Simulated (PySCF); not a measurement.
Compound: 1,2-butanediamine, C₄H₁₂N₂.
SMILES with atom numbers: `[CH3:1][CH2:2][C@H:3]([NH2:4])[CH2:5][NH2:6]` (hydrogens: H7, H8, H9 on C1; H10, H11 on C2; H12 on C3; H13, H14 on N4; H15, H16 on C5; H17, H18 on N6)

Method: PySCF 2.14.0, PBE0-D3(BJ)/def2-SVP geometry optimisation, gas phase; density fitting, grid level 2; the optimiser is geomeTRIC in internal coordinates, started from a GFN2-xTB structure.

Geometry at step 0:
```
atom  x, y, z in Å
C1     -2.2613    0.2227    0.1880
C2     -0.9652   -0.3597   -0.3649
C3      0.2402   -0.1290    0.5620
N4      0.5337    1.2727    0.8280
C5      1.4956   -0.7928   -0.0263
N6      1.8103   -0.2419   -1.3375
H7     -2.2061    1.3074    0.2655
H8     -2.4719   -0.1838    1.1760
H9     -3.0938   -0.0220   -0.4676
H10    -0.7386    0.0811   -1.3374
H11    -1.0864   -1.4345   -0.5085
H12     0.0417   -0.6004    1.5325
H13     0.5925    1.7756   -0.0521
H14    -0.2165    1.6906    1.3663
H15     2.3155   -0.6693    0.6985
H16     1.3040   -1.8617   -0.1496
H17     2.1279    0.7163   -1.2322
H18     2.5698   -0.7651   -1.7590
```

Question: Give the atomic forces at this geometry.

Answer: 
```
atom  Fx (eV/Å)  Fy (eV/Å)  Fz (eV/Å)
  C1      0.548     -0.314     -0.327
  C2     -0.148      0.390      0.794
  C3      0.273      0.044     -0.689
  N4      0.168     -0.281      0.145
  C5     -0.218      0.463     -0.121
  N6     -0.269     -0.126      0.159
  H7     -0.008      0.425      0.068
  H8     -0.180     -0.121      0.425
  H9     -0.413     -0.041     -0.201
 H10      0.132      0.007     -0.341
 H11     -0.036     -0.398     -0.159
 H12     -0.038     -0.161      0.205
 H13     -0.131      0.184     -0.107
 H14     -0.083      0.169     -0.002
 H15      0.118     -0.062      0.231
 H16     -0.041     -0.314      0.025
 H17      0.210      0.090     -0.024
 H18      0.118      0.046     -0.082
```

The largest, 0.90 eV/Å, acts on C2; the rms over all components is 0.263 eV/Å. The forces sum to zero within rounding, as they must for an isolated molecule in no field.

Question: Give the force on C2 in Eh/bohr and in nN.

Answer: 0.897 eV/Å ÷ 51.422 = 0.01745 Eh/bohr, and 0.897 eV/Å × 1.602 = 1.44 nN.

Question: How far is this geometry from the end of the optimisation?

Answer: 0.067 eV above it, and 0.140 Å rms away after alignment. The bonds farthest from their final lengths, with half the difference of the two atoms' forces along the bond (positive lengthens):

| bond | now (Å) | final (Å) | force along bond (eV/Å) |
| --- | --- | --- | --- |
| C1–H8 | 1.089 | 1.103 | +0.38 |
| C2–H11 | 1.091 | 1.104 | +0.44 |
| C1–H9 | 1.088 | 1.100 | +0.30 |
| C1–H7 | 1.089 | 1.102 | +0.37 |
| C2–H10 | 1.091 | 1.104 | +0.46 |
| C5–H16 | 1.093 | 1.102 | +0.36 |

The angle farthest from its final value is H10–C2–H11, 107.7° against 106.1°.

Of the 5 listed bonds off by 0.010 Å or more, this force points towards the final length in 5.

The cost below is that of the whole optimisation. Hardware: Arm Neoverse V1, one thread, no GPU, shared host with 64 logical CPUs at a one-minute load of 24. Cost: 59 s, 0.76 GiB resident at most.
